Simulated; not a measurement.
C3H6FN can be A, `CCC(=N)F`, or B, `C/N=C(/C)F`.

Computed with an electronic-structure code on PBE0-D4/def2-TZVP structures; ΔE is electronic, products minus reactants. CBS: MP2 limit from def2 TZ/QZ plus the TZ coupled-cluster correction, frozen cores. DFT in def2-TZVPP. B3LYP here is the variant with VWN-RPA as its local correlation; programs differ in this. Each species was taken in one conformer, which may not be the lowest.

A:

Z-matrix (Å, degrees):
```
C
C 1 1.525
H 1 1.092 2 110.9
H 1 1.091 2 110.2 3 -119.6
H 1 1.091 2 111.2 3 120.5
C 2 1.486 1 112.5 3 -60.9
H 2 1.090 1 111.3 3 59.5
H 2 1.095 1 109.8 3 178.9
F 6 1.357 2 111.6 1 -62.4
N 6 1.247 2 126.4 1 117.2
H 10 1.018 6 111.6 2 -179.8
```

B:

```xyz
11

C    -1.035    1.584   -0.156
N     0.077    0.696   -0.385
C     0.123   -0.432    0.137
C     1.209   -1.427   -0.024
F    -0.857   -0.908    0.953
H    -0.654    2.516    0.268
H    -1.809    1.183    0.502
H    -1.483    1.837   -1.121
H     0.809   -2.352   -0.446
H     1.640   -1.672    0.950
H     1.979   -1.025   -0.678
```

Task: Which isomer does CCSD(T)/CBS put lower? Give the gap. (Best estimate.)

Result: Computed: A, by 5.9 kcal/mol.

Task: Give E(B) − E(A) in kcal/mol with B2PLYP, CCSD(T)/def2-TZVPP, MP2/def2-TZVPP, HF/def2-TZVPP, B3LYP-D4, ωB97M-V, B3LYP. (An estimate is asked.)

Result: Computed: B2PLYP 5.1, CCSD(T)/def2-TZVPP 6.0, MP2/def2-TZVPP 6.1, HF/def2-TZVPP 5.5, B3LYP-D4 4.6, ωB97M-V 5.8, B3LYP 4.4. None reverses the order clearly.

Task: Does the order hold for the free energy at 298.15 K (harmonic terms from PBE0-D4)? (Estimate.)

Result: the program gave: Yes: G(B) − G(A) = +5.0 kcal/mol, for one conformer each.

Largest T1 diagnostic: 0.012.

From BLYP to BHLYP (50 % exact exchange), in def2-TZVPP and without D4, E(B) − E(A) moves by +1.0 kcal/mol. Leaving LDA and LC-ωPBE aside and taking each functional with its dispersion term where it has one, the values, not all of them listed here, spread over 1.7 kcal/mol, from BLYP-D4 to ωB97M-V.

Wall-clock times of runs on species here (11 atoms): BLYP-D4/def2-TZVPP single point (2 runs), 1.2 to 1.6 s each; PBE0-D4/def2-TZVPP single point (2 runs), 1.6 to 2.1 s each; B3LYP-D4/def2-TZVPP single point (2 runs), 2.5 to 3.4 s each; wB97M-V/def2-TZVPP single point (2 runs), 5.5 to 8.5 s each; PBE0-D4/def2-TZVP relaxation (2 runs), 13 to 24 s each; PBE0-D4/def2-TZVP vibrational analysis (2 runs), 93 s to 2 min each. They ran on 4 threads of Arm Neoverse V1 or Intel Xeon Platinum 8488C. The hosts were shared, so the times are rough. The program was a development build.
